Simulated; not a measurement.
C3H5O can be A, `CC[C]=O`•, or B, `[CH2]C1CO1`•.

Program: an electronic-structure code. Geometries: PBE0-D4/def2-TZVP. ΔE: electronic, gas phase. CBS: MP2 limit from def2 TZ/QZ plus the TZ coupled-cluster correction, frozen cores. Functionals use def2-TZVPP. B3LYP here is the variant with VWN-RPA as its local correlation; programs differ in this. No spin–orbit coupling; open shells (•) take unrestricted orbitals. Each species was taken in one conformer, which may not be the lowest.

**Question.** Which is lower in electronic energy at CCSD(T)/CBS, and by how much? (Estimate.)

**Answer.** The calculation gave: A, by 33.2 kcal/mol.

**Question.** Give E(B) − E(A) in kcal/mol with B2PLYP, B3LYP, PBE0-D4, LDA (SPW92), ωB97M-V, CCSD(T)/def2-SVP, CCSD(T)/def2-TZVPP. (Best estimate.)

**Answer.** The program gave: B2PLYP 34.9, B3LYP 34.4, PBE0-D4 30.2, LDA (SPW92) 28.9, ωB97M-V 32.9, CCSD(T)/def2-SVP 37.5, CCSD(T)/def2-TZVPP 33.6. None reverses the order clearly.

**Question.** Does the order hold for the free energy at 298.15 K (harmonic terms from PBE0-D4)? (An estimate is asked.)

**Answer.** The program gave: Yes: G(B) − G(A) = +33.4 kcal/mol, for one conformer each.

Largest T1 diagnostic: 0.017.

From PBE to PBE0 (25 % exact exchange), in def2-TZVPP and without D4, E(B) − E(A) moves by −0.9 kcal/mol. At CCSD(T), def2-SVP lies +4.3 kcal/mol from the extrapolated value and def2-TZVPP +0.4 kcal/mol.

Wall times of runs on species here (9 atoms): PBE0-D4/def2-TZVPP single point (2 runs), 0.95 to 1.6 s each; B97M-V/def2-TZVPP single point (2 runs), 2.3 to 4 s each; PBE0-D4/def2-TZVP relaxation (2 runs), 6 to 21 s each; CCSD(T)/def2-TZVPP single point (2 runs), 45 to 75 s each. They ran on 4 threads of AMD EPYC 9R45 or Intel Xeon Platinum 8488C. The hosts were shared, and the program was a development build.
